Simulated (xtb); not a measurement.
xtb input (GFN2-xTB):

```bash
xtb mol.xyz --gfn 2 --sp --chrg 0 --uhf 1
```
mol.xyz:
```
4

C     -0.00358972     0.00080934     0.26295365
Cl    -0.00984441     1.69003269    -0.03627790
Cl     1.46912032    -0.83620564    -0.00831232
Cl    -1.45800895    -0.85411270    -0.04821695
```

End of the output:

```
         :::::::::::::::::::::::::::::::::::::::::::::::::::::
         ::                     SUMMARY                     ::
         :::::::::::::::::::::::::::::::::::::::::::::::::::::
         :: total energy             -15.720804161458 Eh    ::
         :: gradient norm              0.009361886835 Eh/a0 ::
         :: HOMO-LUMO gap              3.511203593380 eV    ::
         ::.................................................::
         :: SCC energy               -15.739690010149 Eh    ::
         :: -> isotropic ES            0.004015123138 Eh    ::
         :: -> anisotropic ES          0.000614403262 Eh    ::
         :: -> anisotropic XC          0.000623900351 Eh    ::
         :: -> dispersion             -0.003521999345 Eh    ::
         :: repulsion energy           0.018885848692 Eh    ::
         :: add. restraining           0.000000000000 Eh    ::
         :: total charge               0.000000000000 e     ::
         :::::::::::::::::::::::::::::::::::::::::::::::::::::

           -------------------------------------------------
          |                Property Printout                |
           -------------------------------------------------

    * Orbital Energies and Occupations

         #    Occupation            Energy/Eh            Energy/eV
      -------------------------------------------------------------
         1        2.0000           -1.0930427             -29.7432
         2        2.0000           -1.0893823             -29.6436
         3        2.0000           -1.0893823             -29.6436
         4        2.0000           -0.6322187             -17.2035
         5        2.0000           -0.5594456             -15.2233
         6        2.0000           -0.5594456             -15.2233
         7        2.0000           -0.5300724             -14.4240
         8        2.0000           -0.4691800             -12.7670
         9        2.0000           -0.4691800             -12.7670
        10        2.0000           -0.4616763             -12.5629
        11        2.0000           -0.4616763             -12.5629
        12        2.0000           -0.4550331             -12.3821
        13        1.0000           -0.3601557              -9.8003 (HOMO)
        14                         -0.2311214              -6.2891 (LUMO)
        15                         -0.1446749              -3.9368
Note: The following floating-point exceptions are signalling: IEEE_UNDERFLOW_FLAG IEEE_DENORMAL
normal termination of xtb
        16                         -0.1446749              -3.9368
        17                         -0.0239231              -0.6510
        18                         -0.0239231              -0.6510
        19                         -0.0226082              -0.6152
        20                         -0.0226082              -0.6152
        21                         -0.0221898              -0.6038
        22                         -0.0219180              -0.5964
        23                         -0.0219007              -0.5959
        24                         -0.0219007              -0.5959
       ...                                ...                  ...
        31                          0.1898347               5.1657
      -------------------------------------------------------------
                  HL-Gap            0.1290344 Eh            3.5112 eV
             Fermi-level           -0.3516165 Eh           -9.5680 eV

     #   Z          covCN         q      C6AA      α(0)
     1   6 C        2.674     0.141    24.909     8.167
     2  17 Cl       1.135    -0.047   100.653    15.349
     3  17 Cl       1.135    -0.047   100.653    15.349
     4  17 Cl       1.135    -0.047   100.653    15.349

 Mol. C6AA /au·bohr⁶  :       1230.926000
 Mol. C8AA /au·bohr⁸  :      48943.063242
 Mol. α(0) /au        :         54.213839

Wiberg/Mayer (AO) data.
largest (>0.10) Wiberg bond orders for each atom

 ---------------------------------------------------------------------------
     #   Z sym  total        # sym  WBO       # sym  WBO       # sym  WBO
 ---------------------------------------------------------------------------
     1   6 C    3.381 --     4 Cl   1.127     3 Cl   1.127     2 Cl   1.127
     2  17 Cl   1.289 --     1 C    1.127
     3  17 Cl   1.289 --     1 C    1.127
     4  17 Cl   1.289 --     1 C    1.127
 ---------------------------------------------------------------------------

Topologies differ in total number of bonds
Writing topology from bond orders to xtbtopo.mol

molecular dipole:
                 x           y           z       tot (Debye)
 q only:       -0.001       0.000       0.078
   full:        0.001      -0.000      -0.094       0.240
molecular quadrupole (traceless):
                xx          xy          yy          xz          yz          zz
 q only:       -0.377      -0.000      -0.377      -0.015       0.003       0.753
  q+dip:       -0.282      -0.000      -0.282      -0.012       0.003       0.564
   full:       -0.054      -0.000      -0.054      -0.002       0.000       0.108

           -------------------------------------------------
          | TOTAL ENERGY              -15.720804161458 Eh   |
          | GRADIENT NORM               0.009361886835 Eh/α |
          | HOMO-LUMO GAP               3.511203593380 eV   |
           -------------------------------------------------

------------------------------------------------------------------------
------------------------------------------------------------------------
 total:
 SCF:
```
